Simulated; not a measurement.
**Nudged elastic band run: AlH4NS**

Input file:

```yaml
crystal:
  periodic: [false, false, false]
  atoms:
    - { symbol: Al, position_ang: [-0.597983, 0.430556, 0.300661] }
    - { symbol: S, position_ang: [0.685969, 0.64984, 2.077286] }
    - { symbol: "N", position_ang: [-0.03821, -0.49767, -1.103079] }
    - { symbol: H, position_ang: [0.857199, -0.965862, -1.20574] }
    - { symbol: H, position_ang: [-2.019484, 1.110016, 0.29607] }
    - { symbol: H, position_ang: [1.704052, -0.091927, 1.579609] }
    - { symbol: H, position_ang: [-0.591444, -0.634854, -1.944809] }
magnetization:
  spin_polarized: true
basis:
  gaussian: { orbitals: def2-SVP }
hamiltonian:
  xc: b3lyp
neb:
  order_check: false
  images: 5
  f_tol: 0.03
  max_iterations: 60
  final_atoms:
    - { symbol: Al, position_ang: [-0.29227507, 0.24456677, 0.22363329] }
    - { symbol: S, position_ang: [1.36919632, 0.1296545, 1.66461269] }
    - { symbol: "N", position_ang: [-0.09489682, -0.57590342, -1.33497972] }
    - { symbol: H, position_ang: [0.71893548, -1.1045698, -1.63526345] }
    - { symbol: H, position_ang: [-1.6240812, 1.0275927, 0.54977679] }
    - { symbol: H, position_ang: [0.72081956, 0.86095046, 2.60107237] }
    - { symbol: H, position_ang: [-0.79759926, -0.5821922, -2.06885399] }
  initial_path:
    images:
      - { positions_ang: [[-0.597983, 0.430556, 0.300661], [0.685969, 0.64984, 2.077286], [-0.03821, -0.49767, -1.103079], [0.857199, -0.965862, -1.20574], [-2.019484, 1.110016, 0.29607], [1.704052, -0.091927, 1.579609], [-0.591444, -0.634854, -1.944809]] }
      - { positions_ang: [[-0.74345459, 0.43141922, 0.20766549], [0.90319313, 0.64608841, 1.7707299], [-0.08915626, -0.5245575, -1.09894118], [0.85902363, -0.69073063, -0.93457909], [-2.07537637, 1.14470517, 0.42180346], [1.55949523, -0.26133639, 1.59974475], [-0.41362577, -0.74548928, -1.96642532]] }
      - { positions_ang: [[-0.88892618, 0.43228245, 0.11466999], [1.12041726, 0.64233682, 1.4641738], [-0.14010252, -0.55144499, -1.09480336], [0.86084825, -0.41559926, -0.66341818], [-2.13126875, 1.17939434, 0.54753691], [1.41493846, -0.43074579, 1.61988049], [-0.23580754, -0.85612456, -1.98804165]] }
      - { positions_ang: [[-1.03439777, 0.43314567, 0.02167448], [1.33764139, 0.63858523, 1.1576177], [-0.19104878, -0.57833249, -1.09066555], [0.86267288, -0.14046789, -0.39225727], [-2.18716112, 1.21408351, 0.67327037], [1.2703817, -0.60015518, 1.64001624], [-0.0579893, -0.96675985, -2.00965797]] }
      - { positions_ang: [[-0.78702353, 0.37028604, 0.08899409], [1.3481597, 0.46894165, 1.32661603], [-0.15899812, -0.5775228, -1.1721036], [0.81476041, -0.4618352, -0.80659266], [-1.99946781, 1.1519199, 0.63210584], [1.08719432, -0.11311997, 1.96036828], [-0.30452596, -0.83857063, -2.02938998]] }
      - { positions_ang: [[-0.5396493, 0.30742641, 0.15631369], [1.35867801, 0.29929807, 1.49561436], [-0.12694747, -0.57671311, -1.25354166], [0.76684795, -0.7832025, -1.22092805], [-1.81177451, 1.0897563, 0.59094132], [0.90400694, 0.37391525, 2.28072033], [-0.55106261, -0.71038142, -2.04912198]] }
      - { positions_ang: [[-0.29227507, 0.24456677, 0.22363329], [1.36919632, 0.1296545, 1.66461269], [-0.09489682, -0.57590342, -1.33497972], [0.71893548, -1.1045698, -1.63526345], [-1.6240812, 1.0275927, 0.54977679], [0.72081956, 0.86095046, 2.60107237], [-0.79759926, -0.5821922, -2.06885399]] }
```

Launched with:

```bash
$ dft run input.yaml --threads 2 --pin off --max-ram 3072MiB --backend cpu --events-out ev --progress --plain --runs-dir out
```

Output, in part (warnings, iteration lines, the closing report on the highest movable image, with atoms numbered from 0):

```
NEB end point (image 0): max|allowed force component| = 2.717e-2 eV/Å (the criterion of neb.relax_end_points is 1.000e-2)
NEB end point (image 6): max|allowed force component| = 2.793e-2 eV/Å (the criterion of neb.relax_end_points is 1.000e-2)
NEB iter   1: max|band force component| = 3.803e1 eV/Å  barrier→ = 7.9242 eV  barrier← = 7.9400 eV  Δτ_max = 0.1996 Å  (187 SCF iters)
NEB iter   2: max|band force component| = 8.525e0 eV/Å  barrier→ = 1.9252 eV  barrier← = 1.9410 eV  Δτ_max = 0.2000 Å  (147 SCF iters)
NEB iter   3: max|band force component| = 4.266e0 eV/Å  barrier→ = 1.3416 eV  barrier← = 1.3574 eV  Δτ_max = 0.1989 Å  (145 SCF iters)
NEB iter   4: max|band force component| = 2.203e0 eV/Å  barrier→ = 0.8480 eV  barrier← = 0.8638 eV  Δτ_max = 0.1994 Å  (143 SCF iters)
NEB iter   5: max|band force component| = 1.542e0 eV/Å  barrier→ = 0.5773 eV  barrier← = 0.5931 eV  Δτ_max = 0.1940 Å  (140 SCF iters)
NEB iter   6: max|band force component| = 1.088e0 eV/Å  barrier→ = 0.3658 eV  barrier← = 0.3816 eV  Δτ_max = 0.1946 Å  (136 SCF iters)
NEB iter   7: max|band force component| = 9.088e-1 eV/Å  barrier→ = 0.2026 eV  barrier← = 0.2184 eV  Δτ_max = 0.1941 Å  (138 SCF iters)
NEB iter   8: max|band force component| = 5.024e-1 eV/Å  barrier→ = 0.1485 eV  barrier← = 0.1643 eV  Δτ_max = 0.1448 Å  (139 SCF iters)
NEB iter   9: max|band force component| = 5.462e-1 eV/Å  barrier→ = 0.1537 eV  barrier← = 0.1695 eV  Δτ_max = 0.0738 Å  (131 SCF iters)
NEB iter  10: max|band force component| = 1.409e-1 eV/Å  barrier→ = 0.1390 eV  barrier← = 0.1548 eV  CI = image 3  Δτ_max = 0.1066 Å  (131 SCF iters)
NEB iter  11: max|band force component| = 8.209e-2 eV/Å  barrier→ = 0.1370 eV  barrier← = 0.1528 eV  CI = image 3  Δτ_max = 0.0194 Å  (131 SCF iters)
NEB iter  12: max|band force component| = 2.295e-2 eV/Å  barrier→ = 0.1367 eV  barrier← = 0.1525 eV  CI = image 3  Δτ_max = 0.0000 Å  (259 SCF iters)
Total energy: -18983.86533569 eV, -697.6441833606 hartree
Atom 0 at    -0.452892     0.427623     0.243518 Å, force     0.013163    -0.011338    -0.015705 eV/Å
Atom 1 at     1.156504     0.930466     1.693708 Å, force     0.002422     0.001706     0.004340 eV/Å
Atom 2 at    -0.023703    -0.446645    -1.236269 Å, force    -0.013305    -0.014055    -0.018782 eV/Å
Atom 3 at     0.913659    -0.736279    -1.502849 Å, force    -0.007683     0.016673     0.022349 eV/Å
Atom 4 at    -1.964556     0.828107     0.452676 Å, force     0.006029    -0.001819    -0.000326 eV/Å
Atom 5 at     1.059932    -0.276957     2.302459 Å, force    -0.004220     0.001641    -0.003858 eV/Å
Atom 6 at    -0.688845    -0.726216    -1.953245 Å, force     0.003595     0.007193     0.011982 eV/Å
Dipole moment:    -0.052544    -0.346894    -0.306412 e Å
```

The run converged. A vibrational analysis at the climbing image gives one clearly imaginary mode, 224i cm⁻¹: a first-order saddle point.

Final band:

| image | path coordinate (Å) | energy (eV) |
| --- | --- | --- |
| 0 | 0.00 | 0.000 |
| 1 | 0.47 | 0.032 |
| 2 | 0.94 | 0.103 |
| 3 | 1.41 | 0.137 |
| 4 | 1.95 | 0.096 |
| 5 | 2.48 | 0.020 |
| 6 | 3.02 | -0.016 |

The run took 92 s on 2 threads of Intel(R) Xeon(R) Platinum 8488C (Sapphire Rapids) (shared host), peak memory 0.19 GiB.
